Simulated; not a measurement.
Input file:

```yaml
crystal:
  periodic: [false, false, false]
  atoms:
    - {symbol: H, position_ang: [0.000000, 0.000000, -0.943000]}
    - {symbol: H, position_ang: [0.000000, 0.000000, -0.250000]}
    - {symbol: F, position_ang: [0.000000, 0.000000, 1.193000]}
basis:
  gaussian: {orbitals: "6-31++G**", fitting: {mean_field: def2-universal-jkfit}}
magnetization: {spin_polarized: false, initial_magnetization: 1}
correlation: {method: sc_nevpt2, electrons: valence, active_space: {window: {electrons: 3, orbitals: 3}, states: [{multiplicity: 2, irrep: E1u, weights: [1]}]}}
```

```sh
$ dft run in.yaml --threads 1 --pin off --events-out ev --progress --plain --max-ram 2393MiB
```

Question: One thing in this input was set wrong on purpose, beside settings that are merely unusual. What is the gravest fault, and what does the program do?

Answer: Irrep not in the group. How the run ends: stopped by an error.
```
113 factors; integrals over basis functions are off by at most 2.2e-1 eV
mean field evaluation 1: about -2731.1263 eV, gradient 1.9e1 eV
mean field evaluation 2: about -2732.3841 eV, gradient 2.5e1 eV
mean field evaluation 4: about -2733.9100 eV, gradient 4.7e0 eV
mean field evaluation 8: about -2734.0280 eV, gradient 3.5e-4 eV
mean field evaluation 16: about -2733.8041 eV, gradient 1.1e0 eV
mean field evaluation 32: about -2733.5786 eV, gradient 2.6e-3 eV
mean field -2734.02804730 eV, -100.4736775475 hartree, gradient 2.9e-6 eV, S^2 0.750000; 7 other end points of the search recorded, 0 dependent functions left out
reference -2734.02804730 eV, -100.4736775475 hartree; 6, 5 occupied and 25, 26 virtual orbitals, 113 factors
Error: the irrep E1u is not accepted for these orbitals, which take A1, B1, B2, A2, or 1 to 4
```

Time and hardware: the calculation behind this (3 atoms in its input) lasted 0.12 s of wall time on one thread of Arm Neoverse V1. The host was shared, so the time is rough. The program was a development build.
